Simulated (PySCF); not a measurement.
Structure problem from calculated spectra and properties.

Formula: C8H11N.

| Property | Result |
| --- | --- |
| Rotational structure | rotational constants A, B, C: 3.470, 1.081, 1.003 GHz [PBE0-D3(BJ)/def2-SVP] |
| Polarisability | 98.7 au [CAM-B3LYP/def2-SVPD] |
| Triplet | lowest triplet excitation (Tamm–Dancoff): 4.24 eV [TDA CAM-B3LYP/def2-SVPD] |
| 13C NMR | chemical shifts (computed TMS as zero) by class: 150.5 (1 C), 144.3 (2 C), 116.8 (2 C), 40.6 (1 C), 26.6 (2 C) ppm [GIAO KT2/pcSseg-1] |
| UV, first state | lowest singlet excitation: 5.14 eV (241 nm, f = 0.005) [TDDFT CAM-B3LYP/def2-SVPD] |
| Dipole | 2.88 D [CAM-B3LYP/def2-SVPD] |
| NMR, other nuclei | isotropic shieldings of nuclei other than C and H, by class: -66 (1 N) ppm [GIAO KT2/pcSseg-1] |

Electronic properties: PySCF, gas phase, density fitting. Levels stand in brackets. Isolated species at its PBE0-D3(BJ)/def2-SVP geometry (one conformer only). NMR values are class means; diastereotopic atoms form classes of their own.

Question: What is the compound? Reason from the data.

Answer: Numbering: `[CH3:1][CH:2]([CH3:3])[c:4]1[cH:5][cH:6][n:7][cH:8][cH:9]1`. Its formula, C8H11N, gives 4 degrees of unsaturation: 1 ring and 3 π bonds in the structure found (Kekulé form). 8 carbons fall into 5 classes; from least to most shielded: substituted aromatic carbon [C4] (150.5 ppm), aromatic CH next to a ring nitrogen [C6/C8] (144.3 ppm, 2 C), aromatic CH carbon [C5/C9] (116.8 ppm, 2 C, up to 3.4 ppm apart in this geometry), benzylic-type carbon [C2] (40.6 ppm), methyl carbon [C1/C3] (26.6 ppm, 2 C). The other shieldings belong to: -66 ppm, pyridine-type nitrogen [N7]. The optimised geometry has point group Cs and is an asymmetric top. Structure: `C(c1ccncc1)(C)C`. Computed isomers that give other values at the same levels: `CNc1ccccc1C` (rotational constant A: 2.468 GHz; this holds for the one conformer computed); `CN(C)c1ccccc1` (smallest rotational constant: 0.922 GHz; this holds for the one conformer computed); `CCCc1cccnc1` (rotational constant A: 4.480 GHz; this holds for the one conformer computed). The assignments are read from this structure; whether some other isomer fits the data as well wasn't checked.

Conformer computed: `[CH3:1][CH:2]([CH3:3])[c:4]1[cH:5][cH:6][n:7][cH:8][cH:9]1`: C1–C2–C4–C5 -62°.

Wall-clock times with 20 atoms in the input: KT2/pcSseg-1 NMR shielding, 54 s; PBE0-D3(BJ)/def2-SVP geometry optimisation (4 runs), 63 s to 1.7 min each; TDDFT CAM-B3LYP/def2-SVPD, 5.6 min. They ran on one thread of Arm Neoverse V2 (where recorded). The times give a sense of scale, and aren't a controlled comparison. Some hosts were shared with other jobs, which can slow a run.
